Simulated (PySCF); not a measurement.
Isomers of C5H10S, one conformer each. Level of theory: core-valence-separated Tamm–Dancoff BHandHLYP/aug-pcX-1 (pcseg-1 on H, def2-SVPD on S) in PySCF, non-relativistic, gas phase, PBE0-D3(BJ)/def2-SVP geometry. No empirical shift is added; at this level the pattern usually sits a few eV under experiment.

P. `C(CC)SC=C`
Q. `CCSC1CC1`
R. `CCCC(C)=S`
S. `CCC1CSC1`

Main lines, eV (oscillator strength):
1. C K: 282.8 (0.055), 283.4 (0.066), 285.3 (0.009), 285.6 (0.016), 285.6 (0.008)
2. C K: 282.0 (0.078), 284.6 (0.010), 285.7 (0.011), 285.8 (0.014), 286.0 (0.020)
3. C K: 285.4 (0.009), 285.7 (0.049), 285.8 (0.011), 285.9 (0.012), 286.1 (0.024)
4. C K: 284.8 (0.099), 285.5 (0.016), 286.0 (0.020), 286.0 (0.033), 286.1 (0.035)
Listed: the first five lines at most of each edge with a tenth or more of its strongest line's intensity; roots within 0.03 eV on the same or equivalent atoms are summed. Only the lowest roots were sought, and the top ones are left out.

Question: Which spectrum belongs to which isomer?

Answer: 1 = P, 2 = R, 3 = Q, 4 = S.
- P: first C line listed at 282.8 eV, hole on the terminal =CH2 carbon (1s→π*).
- Q: first C line listed at 285.4 eV, hole on the methyl carbon.
- R: first C line listed at 282.0 eV, hole on the thiocarbonyl carbon (1s→π*).
- S: first C line listed at 284.8 eV, hole on the sp3 carbon bound to sulfur.

Question: What are the ground-state energies of the isomers at BHandHLYP/aug-pcX-1 (pcseg-1 on H, def2-SVPD on S), relative to the lowest?

Answer: P 39.3, Q 63.2, R 0.0, S 23.4 kJ/mol (electronic energies on these geometries, no dispersion or zero-point terms).

Timing: 4 timed runs behind this (inputs of 16 atoms) needed 19 to 57 s of wall time each, on one thread of Intel Xeon Platinum 8559C (where recorded). Some hosts were shared with other jobs.
